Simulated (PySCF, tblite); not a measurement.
# C3H4O2: deprotonation, part 2 of 3

tblite 0.8.0 and PySCF 2.14.0. Atoms count from 0. The steps go on from the part before.

### Step 14. Single point (C₃H₄O₂): wB97X-D3(BJ)/ma-def2-TZVP in 1,4-dioxane

Geometry: PBE0-D3(BJ)/ma-def2-SVP.

What the job is given:

```
{"job": {"kind": "sp", "xc": "wB97X", "basis": "ma-def2-TZVP", "d3": "d3bj", "grid": 2, "solvent": "1,4-dioxane"}, "charge": 0, "multiplicity": 1}
C     -1.449447    -0.489220    -0.427689
C     -0.354986    -0.419378     0.333890
C      0.787148     0.439298    -0.057400
O      0.859841     1.104198    -1.061415
O      1.770116     0.401475     0.855814
H     -2.298399    -1.116286    -0.147304
H     -1.513761     0.089074    -1.353835
H     -0.256021    -0.979851     1.266430
H      2.478499     0.982454     0.540532
```

What it wrote:

```text
final grid: 77528 points
cycle   1  E = -267.3589354953  dE = -2.073e-04  |g| = 1.401e-02  |ddm| = 1.168e-01
cycle   2  E = -267.3589345739  dE =  9.214e-07  |g| = 1.632e-02  |ddm| = 2.852e-02
cycle   3  E = -267.3589779648  dE = -4.339e-05  |g| = 1.923e-03  |ddm| = 9.555e-03
cycle   4  E = -267.3589792599  dE = -1.295e-06  |g| = 9.021e-04  |ddm| = 4.788e-03
cycle   5  E = -267.3589795521  dE = -2.922e-07  |g| = 2.786e-04  |ddm| = 2.049e-03
cycle   6  E = -267.3589795851  dE = -3.304e-08  |g| = 9.477e-05  |ddm| = 4.569e-04
cycle   7  E = -267.3589795899  dE = -4.801e-09  |g| = 3.518e-05  |ddm| = 2.740e-04
converged SCF energy = -267.3589795899
```

Run time: 7 s. Hardware: 1 thread of Arm Neoverse V1, shared host; peak memory 0.73 GiB.

### Step 15. Single point (C3H3O2−, C=CC(=O)[O-]): wB97X-D3(BJ)/ma-def2-TZVP in 1,4-dioxane

Geometry: PBE0-D3(BJ)/ma-def2-SVP.

What the job is given:

```
{"job": {"kind": "sp", "xc": "wB97X", "basis": "ma-def2-TZVP", "d3": "d3bj", "grid": 2, "solvent": "1,4-dioxane"}, "charge": -1, "multiplicity": 1}
C     -1.416368    -0.577994    -0.446030
C     -0.334280    -0.418935     0.322170
C      0.813531     0.545081    -0.003363
O      0.714266     1.197744    -1.063386
O      1.727465     0.560007     0.853568
H     -2.225188    -1.272262    -0.189366
H     -1.495854     0.008379    -1.368309
H     -0.218180    -0.988663     1.253610
```

What it wrote:

```text
final grid: 72160 points
cycle   1  E = -266.8477762573  dE = -8.870e-04  |g| = 2.002e-02  |ddm| = 4.337e-01
cycle   2  E = -266.8478484049  dE = -7.215e-05  |g| = 1.703e-02  |ddm| = 1.175e-01
cycle   3  E = -266.8479040519  dE = -5.565e-05  |g| = 3.167e-03  |ddm| = 2.519e-02
cycle   4  E = -266.8479089442  dE = -4.892e-06  |g| = 1.580e-03  |ddm| = 2.604e-02
cycle   5  E = -266.8479098191  dE = -8.749e-07  |g| = 5.188e-04  |ddm| = 6.895e-03
cycle   6  E = -266.8479099259  dE = -1.068e-07  |g| = 2.437e-04  |ddm| = 1.175e-03
cycle   7  E = -266.8479099458  dE = -1.990e-08  |g| = 9.857e-05  |ddm| = 7.263e-04
cycle   8  E = -266.8479099492  dE = -3.441e-09  |g| = 3.417e-05  |ddm| = 4.674e-04
converged SCF energy = -266.8479099492
```

Wall time 6.7 s (1 thread of Arm Neoverse V1, shared host); peak memory 0.69 GiB.

### Step 16. Geometry optimisation with GFN2-xTB

This step treats C₃H₃O₂−, `C=C=C([O-])O`.

What the job is given:

```
{"job": {"kind": "relax", "xc": "GFN2-xTB", "basis": "xTB"}, "charge": -1, "multiplicity": 1}
C     -1.433200    -0.495300    -0.433000
C     -0.365700    -0.410700     0.310900
C      0.804600     0.431700    -0.054200
O      0.857300     1.118800    -1.082000
O      1.766900     0.397600     0.867200
H     -2.309400    -1.118000    -0.156100
H     -1.513300     0.094900    -1.364800
H      2.489900     0.991500     0.545600
```

What it wrote:

```text
step      E/eV     max force
  0    -439.76511    3.922
  1    -440.03874    1.890
  2    -440.11715    0.626
  3    -440.13893    0.503
  4    -440.14510    0.341
  5    -440.14807    0.156
  6    -440.15027    0.192
  7    -440.15271    0.155
  8    -440.15466    0.190
  9    -440.15762    0.221
 10    -440.16355    0.392
 11    -440.17351    0.795
 12    -440.18720    0.844
 13    -440.22701    0.980
 14    -440.25257    0.972
 15    -440.30295    0.772
 16    -440.38023    1.332
 17    -440.46804    1.288
 18    -440.56182    1.227
 19    -440.61973    1.619
 20    -440.67563    0.607
 21    -440.70969    0.595
 22    -440.82264    1.128
 23    -440.87554    1.002
 24    -440.94193    0.792
 25    -440.99033    1.082
 26    -441.03525    0.644
 27    -441.08031    0.588
 28    -441.11105    0.505
 29    -441.13156    0.364
 30    -441.14240    0.340
 31    -441.14755    0.293
 32    -441.15050    0.178
 33    -441.15253    0.111
 34    -441.15345    0.110
 35    -441.15383    0.071
 36    -441.15403    0.043
 37    -441.15412    0.021
 38    -441.15416    0.016
 39    -441.15418    0.013
 40    -441.15419    0.014
 41    -441.15421    0.013
 42    -441.15424    0.019
 43    -441.15427    0.019
 44    -441.15429    0.012
 45    -441.15429    0.004
```

Relaxation path: (not every step is listed)

```tsv
step	energy from step 0 (eV)	largest force (eV/Å)
0	0.0000	3.9224
1	-0.2736	1.8902
2	-0.3520	0.6262
3	-0.3738	0.5030
4	-0.3800	0.3408
5	-0.3830	0.1562
6	-0.3852	0.1923
7	-0.3876	0.1555
8	-0.3895	0.1896
11	-0.4084	0.7946
14	-0.4875	0.9721
17	-0.7029	1.2878
20	-0.9105	0.6066
23	-1.1104	1.0023
26	-1.2701	0.6444
29	-1.3664	0.3640
32	-1.3854	0.1778
35	-1.3887	0.0707
38	-1.3890	0.0164
40	-1.3891	0.0140
41	-1.3891	0.0134
42	-1.3891	0.0189
43	-1.3892	0.0188
44	-1.3892	0.0117
45	-1.3892	0.0040
```

Distances of close pairs at the start and the end, largest changes first:

```tsv
bond	before (Å)	after (Å)	change (Å)
C1–C2	1.487	1.349	-0.138
C2–O4	1.333	1.444	+0.111
O4–H7	0.989	0.966	-0.024
C0–H5	1.110	1.092	-0.018
C2–O3	1.237	1.252	+0.015
C0–H6	1.106	1.101	-0.005
C0–C1	1.304	1.307	+0.003
```

The final coordinates are the input of the step that follows.

### Step 17. Infrared spectrum with GFN2-xTB

What the job is given:

```
{"job": {"kind": "ir", "xc": "GFN2-xTB", "basis": "xTB"}, "charge": -1, "multiplicity": 1}
C     -1.543098    -0.377044    -0.353201
C     -0.239300    -0.371160    -0.266801
C      0.919876     0.315220    -0.342958
O      1.716326     0.427045    -1.303085
O      1.416771     0.761330     0.936991
H     -2.125371    -1.292540    -0.230191
H     -2.168730     0.507411    -0.550629
H      2.320652     1.040177     0.743337
```

What it wrote:

```text
mode    cm-1     km/mol
  1     154.1      0.50
  2     186.3     20.77
  3     407.2     93.40
  4     458.6      4.78
  5     503.7     13.03
  6     620.3    109.98
  7     674.3     20.54
  8     782.3    108.43
  9     844.3     14.34
 10    1046.9    370.94
 11    1054.0     56.84
 12    1159.0     31.06
 13    1469.6    243.69
 14    1595.9    370.91
 15    1921.2    245.01
 16    2727.4    332.74
 17    2888.4    302.05
 18    3519.1      6.82
ZPE 131.664  H(298)-E 148.175  G(298)-E 57.566 kJ/mol  S 303.90 J/(mol K)
```

The strongest bands and the atoms that carry them (share of the mass-weighted mode):

```tsv
cm⁻¹	km/mol	atoms
620	110.0	C2 72 %, O3 11 %
782	108.4	O4 30 %, C2 20 %, O3 14 %, C0 12 %
1047	370.9	C2 34 %, H7 30 %, C0 12 %
1470	243.7	H5 42 %, H6 37 %
1596	370.9	C2 42 %, O3 19 %, C0 19 %
1921	245.0	C1 58 %, C2 21 %, C0 19 %
2727	332.7	H6 88 %
2888	302.1	H5 89 %
```

### Step 18. Optimising the geometry at PBE0-D3(BJ)/ma-def2-SVP

This step treats C3H3O2−, `C=C=C([O-])O`.

The job, as its differences from that of step 17:

```diff
@@ -1,2 +1,2 @@
-{"job": {"kind": "ir", "xc": "GFN2-xTB", "basis": "xTB"}, "charge": -1, "multiplicity": 1}
+{"job": {"xc": "PBE0", "basis": "ma-def2-SVP", "d3": "d3bj", "grid": 1, "kind": "geom"}, "charge": -1, "multiplicity": 1}
 C     -1.543098    -0.377044    -0.353201
```

What it wrote:

```text
step   0  E = -266.06468183  max force = 0.039628
step   1  E = -266.06783717  max force = 0.007716
step   2  E = -266.06718998  max force = 0.010694
step   3  E = -266.06857827  max force = 0.003708
step   4  E = -266.06868613  max force = 0.003686
step   5  E = -266.06892437  max force = 0.003641
step   6  E = -266.06906937  max force = 0.002696
step   7  E = -266.06909301  max force = 0.001396
step   8  E = -266.06911559  max force = 0.000455
step   9  E = -266.06912194  max force = 0.000116
optimisation converged
```

Run time: 27 s. Hardware: 1 thread of Arm Neoverse V1, shared host.

Relaxation path: (the energy doesn't fall at every step)

```tsv
step	energy from step 0 (eV)	largest force component (eV/Å)
0	0.0000	2.0378
1	-0.0859	0.3968
2	-0.0683	0.5499
3	-0.1060	0.1907
4	-0.1090	0.1895
5	-0.1154	0.1872
6	-0.1194	0.1386
7	-0.1200	0.0718
8	-0.1206	0.0234
9	-0.1208	0.0060
```

Close pairs (by a distance rule), those that changed most:

```tsv
bond	before (Å)	after (Å)	change (Å)
C1–C2	1.349	1.400	+0.051
C2–O4	1.444	1.395	-0.049
C0–C1	1.307	1.333	+0.027
C0–H5	1.092	1.104	+0.012
C0–H6	1.101	1.111	+0.010
C2–O3	1.252	1.243	-0.010
O4–H7	0.966	0.967	+0.001
```

The end geometry stands in the next job.

```tsv
at the end point	value
point group (found at 0.08 Å tolerance)	C1
rotational constants (GHz, main isotopes)	10.919, 4.042, 3.145
```

### Step 19. Harmonic vibrations (C₃H₃O₂−, C=C=C([O-])O): PBE0-D3(BJ)/ma-def2-SVP

What the job is given:

```
{"job": {"xc": "PBE0", "basis": "ma-def2-SVP", "d3": "d3bj", "grid": 2, "kind": "hessian"}, "charge": -1, "multiplicity": 1}
C     -1.438585    -0.526494    -0.354448
C     -0.136160    -0.626140    -0.086305
C      0.931315     0.265050    -0.252234
O      1.698077     0.395513    -1.221538
O      1.242242     1.012121     0.883577
H     -2.140166    -1.361865    -0.187100
H     -1.920628     0.385267    -0.767640
H      2.056522     1.458751     0.615224
```

What it wrote:

```text
coarse grid: 7296 points
cycle   1  E = -265.8411686665  dE =  6.871e-01  |g| = 9.032e-01  |ddm| = 3.752e+00
cycle   2  E = -265.4970959141  dE =  3.441e-01  |g| = 1.579e+00  |ddm| = 6.414e+00
cycle   3  E = -265.9968061310  dE = -4.997e-01  |g| = 3.182e-01  |ddm| = 5.447e+00
cycle   4  E = -266.0187246423  dE = -2.192e-02  |g| = 6.587e-02  |ddm| = 4.968e-01
cycle   5  E = -266.0195194243  dE = -7.948e-04  |g| = 2.331e-02  |ddm| = 1.567e-01
cycle   6  E = -266.0196466125  dE = -1.272e-04  |g| = 7.588e-03  |ddm| = 3.276e-02
cycle   7  E = -266.0196602103  dE = -1.360e-05  |g| = 2.409e-03  |ddm| = 1.626e-02
cycle   8  E = -266.0196617632  dE = -1.553e-06  |g| = 3.968e-04  |ddm| = 7.111e-03
final grid: 72160 points
cycle   9  E = -266.0691000367  dE = -3.484e-06  |g| = 1.026e-02  |ddm| = 6.615e-02
cycle  10  E = -266.0690520285  dE =  4.801e-05  |g| = 1.825e-02  |ddm| = 3.100e-02
cycle  11  E = -266.0691209324  dE = -6.890e-05  |g| = 2.190e-03  |ddm| = 2.206e-02
cycle  12  E = -266.0691219288  dE = -9.964e-07  |g| = 2.238e-04  |ddm| = 2.526e-03
cycle  13  E = -266.0691219382  dE = -9.470e-09  |g| = 1.029e-04  |ddm| = 4.673e-04
cycle  14  E = -266.0691219405  dE = -2.302e-09  |g| = 2.284e-05  |ddm| = 3.463e-04
cycle  15  E = -266.0691219407  dE = -1.170e-10  |g| = 9.625e-06  |ddm| = 7.242e-05
cycle  16  E = -266.0691219407  dE = -2.444e-11  |g| = 1.821e-06  |ddm| = 3.362e-05
converged SCF energy = -266.0691219407

mode    cm-1
  1     160.2
  2     185.4
  3     447.8
  4     490.1
  5     559.1
  6     752.2
  7     759.8
  8     852.3
  9     880.2
 10    1067.2
 11    1118.0
 12    1288.1
 13    1448.1
 14    1638.3
 15    1820.7
 16    2963.1
 17    3058.9
 18    3824.1
ZPE 139.446  H(298)-E 155.325  G(298)-E 65.779 kJ/mol  S 300.34 J/(mol K)
```

Run time: 91 s. Hardware: 1 thread of Arm Neoverse V1, shared host; peak memory 1.5 GiB.

Zero-point energy 139.45 kJ/mol (xTB gave 131.66).

### Step 20. Single point (C₃H₃O₂−, C=C=C([O-])O): wB97X-D3(BJ)/ma-def2-TZVP

Geometry: PBE0-D3(BJ)/ma-def2-SVP.

The job, as its differences from that of step 19:

```diff
@@ -1,2 +1,2 @@
-{"job": {"xc": "PBE0", "basis": "ma-def2-SVP", "d3": "d3bj", "grid": 2, "kind": "hessian"}, "charge": -1, "multiplicity": 1}
+{"job": {"kind": "sp", "xc": "wB97X", "basis": "ma-def2-TZVP", "d3": "d3bj", "grid": 2}, "charge": -1, "multiplicity": 1}
 C     -1.438585    -0.526494    -0.354448
```

What it wrote:

```text
coarse grid: 7296 points
cycle   1  E = -266.5430765422  dE =  7.717e-01  |g| = 9.660e-01  |ddm| = 2.278e+00
cycle   2  E = -266.5129533293  dE =  3.012e-02  |g| = 1.148e+00  |ddm| = 2.355e+00
cycle   3  E = -266.7282381296  dE = -2.153e-01  |g| = 1.383e-01  |ddm| = 1.390e+00
cycle   4  E = -266.7316776598  dE = -3.440e-03  |g| = 5.522e-02  |ddm| = 1.669e-01
cycle   5  E = -266.7323386567  dE = -6.610e-04  |g| = 1.292e-02  |ddm| = 8.711e-02
cycle   6  E = -266.7323996282  dE = -6.097e-05  |g| = 5.304e-03  |ddm| = 3.767e-02
cycle   7  E = -266.7324145343  dE = -1.491e-05  |g| = 1.906e-03  |ddm| = 1.856e-02
cycle   8  E = -266.7324180013  dE = -3.467e-06  |g| = 8.278e-04  |ddm| = 1.178e-02
final grid: 72160 points
cycle   9  E = -266.7286205081  dE = -3.291e-05  |g| = 5.086e-03  |ddm| = 4.086e-02
cycle  10  E = -266.7286197853  dE =  7.228e-07  |g| = 5.570e-03  |ddm| = 7.324e-03
cycle  11  E = -266.7286247735  dE = -4.988e-06  |g| = 5.312e-04  |ddm| = 3.726e-03
cycle  12  E = -266.7286248273  dE = -5.381e-08  |g| = 3.576e-04  |ddm| = 1.369e-03
cycle  13  E = -266.7286248583  dE = -3.105e-08  |g| = 6.399e-05  |ddm| = 9.918e-04
cycle  14  E = -266.7286248622  dE = -3.856e-09  |g| = 3.427e-05  |ddm| = 5.893e-04
converged SCF energy = -266.7286248622
```

Run time: 7 s. Hardware: 1 thread of Arm Neoverse V1, shared host; peak memory 0.62 GiB.

### Step 21. Single point (C3H3O2−, C=C=C([O-])O): wB97X-D3(BJ)/ma-def2-TZVP in water

Geometry: PBE0-D3(BJ)/ma-def2-SVP.

The job, as its differences from that of step 20:

```diff
@@ -1,2 +1,2 @@
-{"job": {"kind": "sp", "xc": "wB97X", "basis": "ma-def2-TZVP", "d3": "d3bj", "grid": 2}, "charge": -1, "multiplicity": 1}
+{"job": {"kind": "sp", "xc": "wB97X", "basis": "ma-def2-TZVP", "d3": "d3bj", "grid": 2, "solvent": "water"}, "charge": -1, "multiplicity": 1}
 C     -1.438585    -0.526494    -0.354448
```

What it wrote:

```text
final grid: 72160 points
cycle   1  E = -266.8272267256  dE = -3.173e-03  |g| = 3.944e-02  |ddm| = 6.626e-01
cycle   2  E = -266.8276350808  dE = -4.084e-04  |g| = 2.854e-02  |ddm| = 2.189e-01
cycle   3  E = -266.8278506994  dE = -2.156e-04  |g| = 7.279e-03  |ddm| = 5.044e-02
cycle   4  E = -266.8278852330  dE = -3.453e-05  |g| = 3.307e-03  |ddm| = 5.662e-02
cycle   5  E = -266.8278922656  dE = -7.033e-06  |g| = 1.238e-03  |ddm| = 2.343e-02
cycle   6  E = -266.8278931565  dE = -8.909e-07  |g| = 5.901e-04  |ddm| = 3.446e-03
cycle   7  E = -266.8278934513  dE = -2.948e-07  |g| = 2.109e-04  |ddm| = 2.447e-03
cycle   8  E = -266.8278934957  dE = -4.434e-08  |g| = 1.062e-04  |ddm| = 1.264e-03
cycle   9  E = -266.8278935017  dE = -6.081e-09  |g| = 3.385e-05  |ddm| = 5.481e-04
converged SCF energy = -266.8278935017
```

It took 7 s on 1 thread of Arm Neoverse V1, shared host; peak memory 0.7 GiB.

### Step 22. Single point (C3H3O2−, C=C=C([O-])O): wB97X-D3(BJ)/ma-def2-TZVP in 1,4-dioxane

Geometry: PBE0-D3(BJ)/ma-def2-SVP.

The job, as its differences from that of step 21:

```diff
@@ -1,2 +1,2 @@
-{"job": {"kind": "sp", "xc": "wB97X", "basis": "ma-def2-TZVP", "d3": "d3bj", "grid": 2, "solvent": "water"}, "charge": -1, "multiplicity": 1}
+{"job": {"kind": "sp", "xc": "wB97X", "basis": "ma-def2-TZVP", "d3": "d3bj", "grid": 2, "solvent": "1,4-dioxane"}, "charge": -1, "multiplicity": 1}
 C     -1.438585    -0.526494    -0.354448
```

What it wrote:

```text
final grid: 72160 points
cycle   1  E = -266.7810394701  dE = -6.841e-04  |g| = 2.032e-02  |ddm| = 3.822e-01
cycle   2  E = -266.7811066918  dE = -6.722e-05  |g| = 1.617e-02  |ddm| = 1.023e-01
cycle   3  E = -266.7811695271  dE = -6.284e-05  |g| = 2.912e-03  |ddm| = 3.040e-02
cycle   4  E = -266.7811731951  dE = -3.668e-06  |g| = 1.298e-03  |ddm| = 2.401e-02
cycle   5  E = -266.7811739850  dE = -7.899e-07  |g| = 4.655e-04  |ddm| = 1.289e-02
cycle   6  E = -266.7811740528  dE = -6.776e-08  |g| = 1.771e-04  |ddm| = 2.160e-03
cycle   7  E = -266.7811740691  dE = -1.637e-08  |g| = 6.579e-05  |ddm| = 1.058e-03
cycle   8  E = -266.7811740724  dE = -3.246e-09  |g| = 3.278e-05  |ddm| = 4.547e-04
converged SCF energy = -266.7811740724
```

It took 6.6 s on 1 thread of Arm Neoverse V1, shared host; peak memory 0.72 GiB.

### Step 23. Optimising the geometry with GFN2-xTB

This step treats C₃H₃O₂−, `[CH-]=CC(=O)O`.

What the job is given:

```
{"job": {"kind": "relax", "xc": "GFN2-xTB", "basis": "xTB"}, "charge": -1, "multiplicity": 1}
C     -1.433200    -0.495300    -0.433000
C     -0.365700    -0.410700     0.310900
C      0.804600     0.431700    -0.054200
O      0.857300     1.118800    -1.082000
O      1.766900     0.397600     0.867200
H     -1.524800     0.087300    -1.362600
H     -0.255600    -0.974000     1.255400
H      2.489900     0.991500     0.545600
```

What it wrote:

```text
step      E/eV     max force
  0    -439.90309    3.984
  1    -440.21063    1.733
  2    -440.27033    0.859
  3    -440.30554    0.568
  4    -440.31791    0.399
  5    -440.32351    0.183
  6    -440.32546    0.143
  7    -440.32674    0.151
  8    -440.32847    0.152
  9    -440.32937    0.093
 10    -440.32965    0.047
 11    -440.32976    0.040
 12    -440.32988    0.041
 13    -440.32998    0.041
 14    -440.33007    0.027
 15    -440.33013    0.026
 16    -440.33020    0.037
 17    -440.33028    0.037
 18    -440.33037    0.039
 19    -440.33044    0.031
 20    -440.33048    0.018
 21    -440.33050    0.012
 22    -440.33051    0.009
```

Relaxation path:

```tsv
step	energy from step 0 (eV)	largest force (eV/Å)
0	0.0000	3.9844
1	-0.3075	1.7328
2	-0.3672	0.8593
3	-0.4024	0.5675
4	-0.4148	0.3987
5	-0.4204	0.1832
6	-0.4224	0.1431
7	-0.4236	0.1508
8	-0.4254	0.1522
9	-0.4263	0.0928
10	-0.4266	0.0473
11	-0.4267	0.0396
12	-0.4268	0.0410
13	-0.4269	0.0407
14	-0.4270	0.0268
15	-0.4270	0.0258
16	-0.4271	0.0371
17	-0.4272	0.0371
18	-0.4273	0.0392
19	-0.4273	0.0314
20	-0.4274	0.0185
21	-0.4274	0.0119
22	-0.4274	0.0088
```

Close pairs (by a distance rule), those that changed most:

```tsv
bond	before (Å)	after (Å)	change (Å)
C2–O4	1.333	1.413	+0.081
C0–C1	1.304	1.373	+0.070
C1–C2	1.487	1.419	-0.069
C0–H5	1.101	1.128	+0.027
O4–H7	0.989	0.967	-0.022
C1–H6	1.105	1.094	-0.011
C2–O3	1.237	1.229	-0.009
```

The final coordinates are the input of the step that follows.

### Step 24. Infrared spectrum with GFN2-xTB

What the job is given:

```
{"job": {"kind": "ir", "xc": "GFN2-xTB", "basis": "xTB"}, "charge": -1, "multiplicity": 1}
C     -1.536124    -0.555243    -0.411204
C     -0.360556    -0.391858     0.280031
C      0.743672     0.426191    -0.072712
O      0.925573     1.146000    -1.051844
O      1.789209     0.389974     0.877806
H     -1.485613     0.077257    -1.343377
H     -0.215476    -0.926425     1.223474
H      2.478819     0.980978     0.545023
```

What it wrote:

```text
mode    cm-1     km/mol
  1     127.7      0.34
  2     253.3      2.15
  3     409.2      0.15
  4     461.5     12.74
  5     550.5    166.23
  6     604.4      8.08
  7     759.2     59.15
  8     866.4    115.39
  9     958.2      0.02
 10    1037.3    460.39
 11    1160.1     41.03
 12    1174.8      4.63
 13    1310.9      6.10
 14    1444.4     81.70
 15    1693.1    504.51
 16    2575.4    497.77
 17    2902.0    218.36
 18    3480.5      8.16
ZPE 130.208  H(298)-E 146.297  G(298)-E 56.619 kJ/mol  S 300.78 J/(mol K)
```

The strongest bands and the atoms that carry them (share of the mass-weighted mode):

```tsv
cm⁻¹	km/mol	atoms
550	166.2	H7 66 %
759	59.1	C2 51 %, C1 23 %
866	115.4	C1 27 %, O4 23 %, C2 22 %, O3 15 %
1037	460.4	H7 34 %, C2 31 %, O4 13 %, C1 11 %
1444	81.7	C1 55 %, C0 28 %, H6 13 %
1693	504.5	C2 66 %, O3 28 %
2575	497.8	H5 93 %
2902	218.4	H6 93 %
```

### Step 25. Relaxing the molecule at PBE0-D3(BJ)/ma-def2-SVP

This step treats C3H3O2−, `[CH-]=CC(=O)O`.

The job, as its differences from that of step 24:

```diff
@@ -1,2 +1,2 @@
-{"job": {"kind": "ir", "xc": "GFN2-xTB", "basis": "xTB"}, "charge": -1, "multiplicity": 1}
+{"job": {"xc": "PBE0", "basis": "ma-def2-SVP", "d3": "d3bj", "grid": 1, "kind": "geom"}, "charge": -1, "multiplicity": 1}
 C     -1.536124    -0.555243    -0.411204
```

What it wrote:

```text
step   0  E = -266.05221516  max force = 0.034513
step   1  E = -266.05343023  max force = 0.007569
step   2  E = -266.05367930  max force = 0.005888
step   3  E = -266.05399732  max force = 0.003410
step   4  E = -266.05403338  max force = 0.004761
step   5  E = -266.05414341  max force = 0.001718
step   6  E = -266.05413614  max force = 0.001757
step   7  E = -266.05416074  max force = 0.000517
step   8  E = -266.05416052  max force = 0.000235
optimisation converged
```

Run time: 25 s. Hardware: 1 thread of Arm Neoverse V1, shared host.

Along the way:

```tsv
step	energy from step 0 (eV)	largest force component (eV/Å)
0	0.0000	1.7747
1	-0.0331	0.3892
2	-0.0398	0.3028
3	-0.0485	0.1753
4	-0.0495	0.2448
5	-0.0525	0.0883
6	-0.0523	0.0903
7	-0.0529	0.0266
8	-0.0529	0.0121
```

Distances of close pairs at the start and the end, largest changes first:

```tsv
bond	before (Å)	after (Å)	change (Å)
C1–C2	1.419	1.458	+0.039
C2–O4	1.413	1.381	-0.033
C0–H5	1.128	1.118	-0.010
C1–H6	1.094	1.103	+0.009
C2–O3	1.229	1.222	-0.006
C0–C1	1.373	1.370	-0.004
O4–H7	0.967	0.967	-0.001
```

The end geometry stands in the next job.

```tsv
at the end point	value
point group (found at 0.08 Å tolerance)	Cs
rotational constants (GHz, main isotopes)	11.305, 4.360, 3.147
```

[end of part 2 of 3]
